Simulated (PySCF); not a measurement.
Molecule: Sulfuryl Chloride Fluoride (O=S(=O)(F)Cl, ClFO$_{2}$S).

Molfile (atoms numbered from 1):
```
ClFO2S
     RDKit          3D

  5  4  0  0  0  0  0  0  0  0999 V2000
    0.2048   -1.0983   -1.0793 O   0  0  0  0  0  0  0  0  0  0  0  0
    0.0028   -0.2233    0.0339 S   0  0  0  0  0  6  0  0  0  0  0  0
    0.0392   -0.6326    1.4038 O   0  0  0  0  0  0  0  0  0  0  0  0
   -1.3873    0.5070   -0.1946 F   0  0  0  0  0  0  0  0  0  0  0  0
    1.1799    1.4158   -0.2013 Cl  0  0  0  0  0  0  0  0  0  0  0  0
  1  2  2  0
  2  3  2  0
  2  4  1  0
  2  5  1  0
M  END
```

Spin–spin couplings on one PBE0-D3(BJ)/def2-SVP geometry, PySCF 2.14, gas phase, non-relativistic, equivalent pairs averaged; isotopes 33S, 19F, 17O; basis pcJ-1.

How do the couplings (Hz) change with the functional? Times are CPU seconds on 1 thread of an Arm Neoverse V2, shared host.

Answers


| functional | functions | 1J(S2,F4) | 1J(O1,S2) | 2J(O1,F4) | 2J(O1,O3) | core-s |
| --- | --- | --- | --- | --- | --- | --- |
| HF | 143 | -282.5 | 73.5 | 7.4 | -3.6 | 7.2 |
| LDA | 143 | -304.0 | 77.1 | 52.2 | -8.5 | 6.2 |
| PBE | 143 | -307.9 | 75.0 | 47.7 | -8.0 | 9.7 |
| KT2 | 143 | -293.0 | 74.6 | 43.9 | -7.3 | 11 |
| PBE0 | 143 | -305.6 | 76.8 | 40.5 | -7.4 | 12 |
| B97-2 | 143 | -304.7 | 73.4 | 40.4 | -7.4 | 12 |
| BHandHLYP | 143 | -302.5 | 77.9 | 30.9 | -6.5 | 13 |
| CAM-B3LYP | 143 | -304.2 | 80.0 | 40.2 | -7.5 | 16 |
